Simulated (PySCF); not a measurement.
## Field gradients at the hydrogen positions

Compound: cyclobutanecarbaldehyde, C5H8O.
Cartesian coordinates in Å at the PBE0-D3(BJ)/def2-SVP level; atoms count from 1:
```
atom  x, y, z in Å
O1    -2.073    1.236    1.021
C2    -1.870    0.218    0.413
C3    -0.637   -0.066   -0.389
C4     0.359   -1.063    0.275
C5     1.503   -0.080   -0.051
C6     0.465    1.003   -0.407
H7    -2.611   -0.625    0.446
H8    -0.941   -0.415   -1.390
H9     0.183   -1.170    1.357
H10    0.416   -2.068   -0.167
H11    2.097   -0.403   -0.919
H12    2.196    0.150    0.772
H13    0.610    1.542   -1.354
H14    0.303    1.740    0.393
```

Level: PBE0/pcSseg-1 (PySCF, non-relativistic); Q(2H) = 0.00286 b; rigid geometry, the same for H and D, with no vibrational averaging.

Problem. Rank these positions by the coupling χzz of a deuteron there, largest first.
A. H7 (formyl hydrogen)
B. H8 (methine hydrogen)
C. H12 (methylene hydrogen)

Solution. C (197 kHz), B (191 kHz), A (166 kHz).

Problem. Give the electric field gradient Vzz (the principal value of largest size), its asymmetry and the 2H coupling at each hydrogen.

Solution. 
```csv
atom,bonded to,bond length (Å),Vzz (au),η,χzz (kHz)
H7,C2,1.123,0.2464,0.01,166
H8,C3,1.103,0.2848,0.04,191
H9,C4,1.101,0.2878,0.02,193
H10,C4,1.099,0.2938,0.01,197
H11,C5,1.100,0.2917,0.01,196
H12,C5,1.100,0.2931,0.01,197
H13,C6,1.099,0.2951,0.01,198
H14,C6,1.100,0.2867,0.02,193
```

Problem. How does χzz go with the bond length over the 8 C–H bonds?

Solution. A straight-line fit has a slope of -13.0 kHz for each 0.01 Å, with a correlation coefficient of -0.99, over lengths from 1.099 to 1.123 Å. The longer bonds have the smaller couplings here.

Isolated species at its PBE0-D3(BJ)/def2-SVP geometry (one conformer only). These gradients aren't converged with respect to the basis.

The run behind these numbers computed NMR shieldings as well. On an Arm Neoverse V1 with one thread, shared host, this took 14 s of wall time.
